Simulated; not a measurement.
CH6Si, charge -1, doublet, at the geometry of the source list (a state made from the parent by changing its charge; the spin is typed, not shown lowest) (a gas-phase anion, which may not be bound at this level), with bond 6-2 at 1.8 times its length; PBE/def2-SVP.

Input for the program:
Input:
```yaml
crystal:
  periodic: [false, false, false]
  atoms:
    - {symbol: Si, position_ang: [-0.90600000, 0.10350000, -0.02030000]}
    - {symbol: C, position_ang: [0.97630000, -0.11150000, 0.02190000]}
    - {symbol: H, position_ang: [-1.47950000, -0.79850000, -1.02150000]}
    - {symbol: H, position_ang: [-1.23290000, 1.48800000, -0.36840000]}
    - {symbol: H, position_ang: [-1.46450000, -0.21230000, 1.29620000]}
    - {symbol: H, position_ang: [1.47256000, -1.94660000, 0.48288000]}
    - {symbol: H, position_ang: [1.43280000, 0.54590000, 0.75700000]}
    - {symbol: H, position_ang: [1.42180000, 0.11590000, -0.94280000]}
basis:
  gaussian:
    orbitals: def2-SVP
hamiltonian:
  xc: pbe
total_charge: -1
magnetization: {spin_polarized: true, initial_magnetization: 1}
scf: {lower_state_search: off}
```

It wrote (shortened):

```
Functional definition: PBE
these checks for a lower state are left out or cut short: stability, starts, cluster_reference, orbital_swaps, neighbouring_geometries, increment
702 factors; their error is unknown
mean field evaluation 1: about -8996.7377 eV, gradient 2.1e1 eV
mean field evaluation 2: about -8985.5159 eV, gradient 4.3e1 eV
mean field evaluation 4: about -8999.4823 eV, gradient 1.4e0 eV
mean field evaluation 8: about -8999.4615 eV, gradient 5.1e-2 eV
mean field evaluation 16: about -8999.4615 eV, gradient 2.0e-5 eV
mean field -8999.46150285 eV, -330.7241101756 hartree, gradient 1.5e-6 eV, S^2 0.752932; 0 other end points of the search recorded, 0 dependent functions left out
reference -8999.46153683 eV, -330.7241114242 hartree; 14, 13 occupied and 48, 49 virtual orbitals, 702 factors
Total energy: -8999.46153683 eV, -330.7241114242 hartree
Checks for a lower state left out: stability, starts, cluster_reference, orbital_swaps, neighbouring_geometries, increment
```
